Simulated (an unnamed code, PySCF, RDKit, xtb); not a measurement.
# Which structure has the formula CH6N2O?, part 2 of 2

Given the formula CH6N2O and nothing else, which arrangement of the atoms is the most stable in the gas at 298.15 K, and what are its properties?

xtb, the unnamed code and PySCF; isolated molecules.

## Step 13: Frequencies after a tight-binding relaxation (GFN2-xTB)

start.xyz

```xyz
10
c302a
C      0.048451    -0.949153    -0.382415
N     -0.077208     0.346747     0.278547
N      0.987816    -1.907457     0.149796
O      0.450520    -0.720209    -1.704206
H      0.849438     0.737586     0.463186
H     -0.560291     0.261897     1.172777
H     -0.959819    -1.413639    -0.326644
H      0.807473    -2.081762     1.137036
H      1.939814    -1.550930     0.050712
H     -0.006400     0.087523    -1.975602
```

On the command line:

```console
$ xtb start.xyz --gfn 2 --ohess tight
```

The program printed (excerpt; [...] marks lines left out):

```text
[...]
         ::                     SUMMARY                     ::
         :::::::::::::::::::::::::::::::::::::::::::::::::::::
         :: total energy             -15.082971051438 Eh    ::
         :: gradient norm              0.000341839995 Eh/a0 ::
         :: HOMO-LUMO gap             11.254875728259 eV    ::
         ::.................................................::
         :: SCC energy               -15.219071018782 Eh    ::
         :: -> isotropic ES            0.049240214599 Eh    ::
         :: -> anisotropic ES          0.001774706430 Eh    ::
         :: -> anisotropic XC          0.007955947883 Eh    ::
         :: -> dispersion             -0.003923375350 Eh    ::
         :: repulsion energy           0.136099967344 Eh    ::
         :: add. restraining           0.000000000000 Eh    ::
         :: total charge               0.000000000000 e     ::
         :::::::::::::::::::::::::::::::::::::::::::::::::::::
[...]
          | TOTAL ENERGY              -15.082971051439 Eh   |
          | TOTAL ENTHALPY            -14.993945663100 Eh   |
          | TOTAL FREE ENERGY         -15.027555337811 Eh   |
          | GRADIENT NORM               0.000341793409 Eh/α |
[...]
```

## Step 14: Electronic excitations (TD-B3LYP/def2-SVPD)

An in-house driver calls PySCF's response routines at TD-B3LYP/def2-SVPD; it has no typed input.

The program printed:

```text
coarse grid: 8016 points
cycle   1  E = -226.1487669441  dE =  4.082e-01  |g| = 7.554e-01  |ddm| = 3.882e+00
cycle   2  E = -225.9775073319  dE =  1.713e-01  |g| = 1.205e+00  |ddm| = 3.719e+00
cycle   3  E = -226.2616007390  dE = -2.841e-01  |g| = 1.052e-01  |ddm| = 2.113e+00
cycle   4  E = -226.2633211880  dE = -1.720e-03  |g| = 4.846e-02  |ddm| = 2.496e-01
cycle   5  E = -226.2637844838  dE = -4.633e-04  |g| = 7.598e-03  |ddm| = 1.041e-01
cycle   6  E = -226.2637959306  dE = -1.145e-05  |g| = 2.218e-03  |ddm| = 1.254e-02
cycle   7  E = -226.2637969498  dE = -1.019e-06  |g| = 6.592e-04  |ddm| = 4.966e-03
final grid: 76632 points
cycle   8  E = -226.2974158841  dE = -3.182e-05  |g| = 4.746e-03  |ddm| = 6.733e-02
cycle   9  E = -226.2974109707  dE =  4.913e-06  |g| = 6.795e-03  |ddm| = 2.660e-02
cycle  10  E = -226.2974209579  dE = -9.987e-06  |g| = 4.300e-04  |ddm| = 1.451e-02
cycle  11  E = -226.2974209827  dE = -2.473e-08  |g| = 2.578e-04  |ddm| = 6.573e-04
cycle  12  E = -226.2974209954  dE = -1.276e-08  |g| = 3.754e-05  |ddm| = 3.139e-04
cycle  13  E = -226.2974209956  dE = -2.115e-10  |g| = 1.850e-05  |ddm| = 5.643e-05
converged SCF energy = -226.2974209956

Static polarisability (au): isotropic 39.315, principal 36.535 40.120 41.289

Singlet excitations
state   eV       nm        f      main configurations
  1   5.7390    216.0   0.02759   H->L 0.99
  2   6.8035    182.2   0.00597   H->L+1 0.74, H->L+2 0.24
  3   7.0351    176.2   0.07823   H-1->L 0.56, H->L+2 0.18, H->L+3 0.15
  4   7.0722    175.3   0.00387   H->L+2 0.55, H-1->L 0.21, H->L+1 0.18
  5   7.2436    171.2   0.00293   H->L+3 0.68, H-1->L 0.18, H-2->L 0.09
  6   7.6940    161.1   0.01165   H-2->L 0.81, H->L+3 0.12
  7   7.9186    156.6   0.00173   H->L+4 0.97
  8   8.0379    154.2   0.00611   H-1->L+1 0.75, H-1->L+2 0.12

Triplet excitations (Tamm-Dancoff, eV): 5.5078 6.6325 6.7115
```

The roots found:

| excited state | energy (eV) | strength |
| --- | --- | --- |
| 1 | 5.739 | 0.0276 |
| 2 | 6.803 | 0.0060 |
| 3 | 7.035 | 0.0782 |
| 4 | 7.072 | 0.0039 |
| 5 | 7.244 | 0.0029 |
| 6 | 7.694 | 0.0117 |
| 7 | 7.919 | 0.0017 |
| 8 | 8.038 | 0.0061 |

## Step 15: NMR shieldings (GIAO PBE0/pcSseg-1)

An in-house driver calls PySCF's response routines at GIAO PBE0/pcSseg-1; it has no typed input.

The program printed:

```text
coarse grid: 8016 points
cycle   1  E = -226.0328176136  dE =  4.410e-01  |g| = 7.285e-01  |ddm| = 2.574e+00
cycle   2  E = -225.9586029238  dE =  7.421e-02  |g| = 9.823e-01  |ddm| = 1.155e+00
cycle   3  E = -226.1323054396  dE = -1.737e-01  |g| = 7.607e-02  |ddm| = 6.993e-01
cycle   4  E = -226.1331132830  dE = -8.078e-04  |g| = 3.749e-02  |ddm| = 7.140e-02
cycle   5  E = -226.1333753822  dE = -2.621e-04  |g| = 5.556e-03  |ddm| = 2.663e-02
cycle   6  E = -226.1333811797  dE = -5.797e-06  |g| = 1.236e-03  |ddm| = 4.665e-03
final grid: 76632 points
cycle   7  E = -226.1610160855  dE = -2.090e-05  |g| = 9.291e-03  |ddm| = 1.739e-02
cycle   8  E = -226.1610010756  dE =  1.501e-05  |g| = 1.301e-02  |ddm| = 1.443e-02
cycle   9  E = -226.1610325210  dE = -3.145e-05  |g| = 7.629e-04  |ddm| = 8.406e-03
cycle  10  E = -226.1610326290  dE = -1.080e-07  |g| = 1.985e-04  |ddm| = 6.705e-04
cycle  11  E = -226.1610326365  dE = -7.437e-09  |g| = 3.281e-05  |ddm| = 1.672e-04
cycle  12  E = -226.1610326366  dE = -1.654e-10  |g| = 1.781e-05  |ddm| = 3.201e-05
converged SCF energy = -226.1610326366

GIAO shielding tensors (ppm)
atom      isotropic    diamagn.    paramagn.     s11        s22        s33       span
  0 C       95.665     237.248    -141.583     73.173     95.107    118.714     45.541
  1 N      174.246     319.426    -145.181    131.147    150.937    240.653    109.507
  2 N      186.766     316.888    -130.122    154.401    167.381    238.517     84.117
  3 O      236.536     389.099    -152.563    151.047    266.719    291.843    140.796
  4 H       30.607      33.188      -2.581     26.589     28.745     36.488      9.899
  5 H       29.901      33.016      -3.115     25.024     26.893     37.785     12.761
  6 H       26.229      28.390      -2.161     23.569     24.201     30.917      7.348
  7 H       30.733      31.057      -0.324     25.399     28.015     38.784     13.384
  8 H       30.296      30.989      -0.692     25.751     28.489     36.649     10.898
  9 H       30.237      31.743      -1.506     22.712     27.209     40.791     18.079
```

Isotropic shieldings, averaged over atoms that the bond graph makes equivalent (absolute, not shifts):

| atoms | shielding (ppm) |
| --- | --- |
| C1 | 95.7 |
| N2, N3 | 180.5 |
| O4 | 236.5 |
| H5, H6, H8, H9 | 30.38 |
| H7 | 26.23 |
| H10 | 30.24 |

## Step 16: The cation at the same geometry (PBE0/def2-TZVPD)

input.yaml

```yaml
crystal:
  periodic: [false, false, false]
  atoms:
    - {symbol: C, position_ang: [0.048451, -0.949153, -0.382415]}
    - {symbol: N, position_ang: [-0.077208, 0.346747, 0.278547]}
    - {symbol: "N", position_ang: [0.987816, -1.907457, 0.149796]}
    - {symbol: O, position_ang: [0.450520, -0.720209, -1.704206]}
    - {symbol: H, position_ang: [0.849438, 0.737586, 0.463186]}
    - {symbol: H, position_ang: [-0.560291, 0.261897, 1.172777]}
    - {symbol: H, position_ang: [-0.959819, -1.413639, -0.326644]}
    - {symbol: H, position_ang: [0.807473, -2.081762, 1.137036]}
    - {symbol: H, position_ang: [1.939814, -1.550930, 0.050712]}
    - {symbol: H, position_ang: [-0.006400, 0.087523, -1.975602]}
basis:
  gaussian:
    orbitals: def2-TZVPD
total_charge: 1
magnetization:
  spin_polarized: true
  initial_magnetization: 1
hamiltonian:
  xc: pbe0
```

On the command line:

```console
$ dft run input.yaml --threads 2 --pin off --max-ram 4350MiB --events-out events.jsonl --progress --plain --runs-dir runs
```

The program printed (excerpt; [...] marks lines left out):

```text
Warning: RAYON_NUM_THREADS=2 ignored (pool sized by the plan → 2); use --threads N
Functional definition: PBE0
  name "PBE0"
[...]
1022 factors; their error is unknown
[...]
mean field -6148.30591547 eV, -225.9460749221 hartree, gradient 1.6e-5 eV, S^2 0.761190; 2 other end points of the search recorded, 0 dependent functions left out
reference -6148.30594706 eV, -225.9460760831 hartree; 17, 16 occupied and 188, 189 virtual orbitals, 1022 factors
Total energy: -6148.30594706 eV, -225.9460760831 hartree
```

It took 4.5 s on 2 threads of Intel Xeon 6975P-C (Granite Rapids), shared host; peak memory 0.51 GiB.

Difference from the parent: 9.18 eV.

## Step 17: The anion at the same geometry (PBE0/def2-TZVPD)

Changes to input.yaml since step 16:

```diff
@@ -5,3 +5,3 @@
     - {symbol: N, position_ang: [-0.077208, 0.346747, 0.278547]}
-    - {symbol: "N", position_ang: [0.987816, -1.907457, 0.149796]}
+    - {symbol: N, position_ang: [0.987816, -1.907457, 0.149796]}
     - {symbol: O, position_ang: [0.450520, -0.720209, -1.704206]}
@@ -16,3 +16,3 @@
     orbitals: def2-TZVPD
-total_charge: 1
+total_charge: -1
 magnetization:
@@ -22 +22,3 @@
   xc: pbe0
+scf:
+  lower_state_search: off
```

On the command line:

```console
$ dft run input.yaml --threads 2 --pin off --max-ram 4350MiB --events-out events.jsonl --progress --plain --runs-dir runs
```

The program printed (excerpt; [...] marks lines left out):

```text
Warning: RAYON_NUM_THREADS=2 ignored (pool sized by the plan → 2); use --threads N
Functional definition: PBE0
  name "PBE0"
[...]
1022 factors; their error is unknown
[...]
a density is far from that of the atoms, so the factors are made again for it
1471 factors; integrals over basis functions are off by at most 1.2e-3 eV
mean field -6156.40899276 eV, -226.2438575201 hartree, gradient 4.5e-6 eV, S^2 0.750384; 0 other end points of the search recorded, 0 dependent functions left out
reference -6156.40902207 eV, -226.2438585972 hartree; 18, 17 occupied and 187, 188 virtual orbitals, 1471 factors
Total energy: -6156.40902207 eV, -226.2438585972 hartree
Checks for a lower state left out: stability, starts, cluster_reference, orbital_swaps, neighbouring_geometries, increment
```

It took 5.7 s on 2 threads of Intel Xeon 6975P-C (Granite Rapids), shared host; peak memory 0.57 GiB.

Parent less the species with the added electron: -1.08 eV. The extra electron isn't bound at this geometry, so the number measures the basis, not the molecule.

## Step 18: The triplet at the same geometry (PBE0/def2-TZVPD)

Changes to input.yaml since step 17:

```diff
@@ -5,3 +5,3 @@
     - {symbol: N, position_ang: [-0.077208, 0.346747, 0.278547]}
-    - {symbol: N, position_ang: [0.987816, -1.907457, 0.149796]}
+    - {symbol: "N", position_ang: [0.987816, -1.907457, 0.149796]}
     - {symbol: O, position_ang: [0.450520, -0.720209, -1.704206]}
@@ -16,9 +16,6 @@
     orbitals: def2-TZVPD
-total_charge: -1
+hamiltonian:
+  xc: pbe0
 magnetization:
   spin_polarized: true
-  initial_magnetization: 1
-hamiltonian:
-  xc: pbe0
-scf:
-  lower_state_search: off
+  initial_magnetization: 2
```

On the command line:

```console
$ dft run input.yaml --threads 2 --pin off --max-ram 4350MiB --events-out events.jsonl --progress --plain --runs-dir runs
```

The program printed (excerpt; [...] marks lines left out):

```text
Warning: RAYON_NUM_THREADS=2 ignored (pool sized by the plan → 2); use --threads N
Functional definition: PBE0
  name "PBE0"
[...]
1022 factors; their error is unknown
[...]
mean field -6151.97240451 eV, -226.0808159090 hartree, gradient 3.3e-5 eV, S^2 2.010670; 4 other end points of the search recorded, 0 dependent functions left out
reference -6151.97244055 eV, -226.0808172334 hartree; 18, 16 occupied and 187, 189 virtual orbitals, 1022 factors
Total energy: -6151.97244055 eV, -226.0808172334 hartree
```

It took 6 s on 2 threads of Intel Xeon 6975P-C (Granite Rapids), shared host; peak memory 0.51 GiB.

It lies 5.51 eV above the singlet.

## Step 19: Stability of the closed-shell solution (PBE0/def2-SVP)

calc.py

```python
from pyscf import gto, dft

mol = gto.M(
    atom='''
C      0.048451    -0.949153    -0.382415
N     -0.077208     0.346747     0.278547
N      0.987816    -1.907457     0.149796
O      0.450520    -0.720209    -1.704206
H      0.849438     0.737586     0.463186
H     -0.560291     0.261897     1.172777
H     -0.959819    -1.413639    -0.326644
H      0.807473    -2.081762     1.137036
H      1.939814    -1.550930     0.050712
H     -0.006400     0.087523    -1.975602
''',
    verbose=3,
    basis='def2-svp',
    charge=0,
    max_memory=3100,
)

mf = dft.RKS(mol, xc='pbe0')
mf = mf.density_fit(auxbasis='def2-universal-jkfit')
mf.grids.level = 3
mf.max_cycle = 100
mf.kernel()
if not mf.converged:
    mf = mf.newton().run(mf.mo_coeff, mf.mo_occ)

e_tot = mf.e_tot
print(f'total energy: {e_tot:.8f} hartree')
mo_i, mo_e, stable_i, stable_e = mf.stability(internal=True, external=True, return_status=True)
print('stable: internal', stable_i, 'external', stable_e)
```

On the command line:

```console
$ OMP_NUM_THREADS=2 python calc.py
```

The program printed:

```text
converged SCF energy = -226.015196629987
total energy: -226.01519663 hartree
<class 'pyscf.df.df_jk.DFRKS'> wavefunction is stable in the internal stability analysis
<class 'pyscf.df.df_jk.DFRKS'> wavefunction is stable in the real -> complex stability analysis
<class 'pyscf.df.df_jk.DFRKS'> wavefunction is stable in the RHF/RKS -> UHF/UKS stability analysis
stable: internal True external True
```

## Step 20: Outcome

This closing draws on all 2 parts.

| quantity | value |
| --- | --- |
| lowest structure found | NC(N)O, singlet, C1 |
| next finalist | NNCO, singlet, 26.0 kcal/mol higher in G |
| share at equilibrium, among the finalists | 100.0 % |
| funnel | 50 starts, 43 minima at GFN2-xTB, 7 screening runs, 3 relaxed, 3 ranked |
| harmonic wavenumbers, lowest and highest (B3LYP-D3(BJ)/def2-SVP) | 228 and 3818 cm⁻¹ |
| rotational constants, same geometry | 0.3188, 0.2903, 0.1726 cm⁻¹ |
| dipole moment (PBE0/def2-TZVPD) | 2.77 D |
| HOMO energy (PBE0/def2-TZVPD) | -6.88 eV |
| LUMO energy (PBE0/def2-TZVPD) | 0.05 eV |
| HOMO–LUMO gap (PBE0/def2-TZVPD) | 6.93 eV |
| lowest excitation (TD-B3LYP/def2-SVPD) | 5.74 eV (f = 0.028) |
| strongest of the states computed, same level | 7.04 eV (f = 0.078) |
| lowest triplet excitation, same level, Tamm-Dancoff | 5.51 eV |
| vertical ionisation energy | 9.18 eV |
| vertical electron affinity | -1.08 eV (unbound: the value depends on the basis) |
| vertical triplet less singlet | +5.51 eV |

**Reading.** Among the finalists first place is clear (26.0 kcal/mol); structures outside the list aren't covered. GFN2-xTB, HF/STO-3G, r2SCAN-D4/def2-SVP, B3LYP-D3(BJ)/def2-SVP, HF/def2-TZVP and MP2/def2-TZVP already put its bonding pattern lowest among the structures in one piece. One minimum inside the window was never screened. A loose complex, O.[H]/N=C/N, lay -5.7 kcal/mol from the best structure in one piece at the screening level; it was neither relaxed nor ranked, and may be the true minimum. Lowest found is not proven lowest: the search is finite, and each finalist counts with one conformer. Patterns outside the rules of the enumeration were met only by chance. The lowest isomer need not be the one that is made and kept in a bottle, which depends on barriers.
